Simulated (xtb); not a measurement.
xtb input:

```bash
xtb mol.xyz --gfn 2 --ohess tight --chrg 0 --uhf 2
```
mol.xyz:
```
2

F      0.73006251    -0.01813780     0.03270394
F     -0.69620749     0.03101235    -0.02451380
```

What final total energy does it print?

-9.25302 Eh (GFN2-xTB). This is for triplet F2 (`--uhf 2`, two unpaired electrons), an excited state whose bond lengthens considerably during the optimisation; the ground state of F2 is a closed-shell singlet.
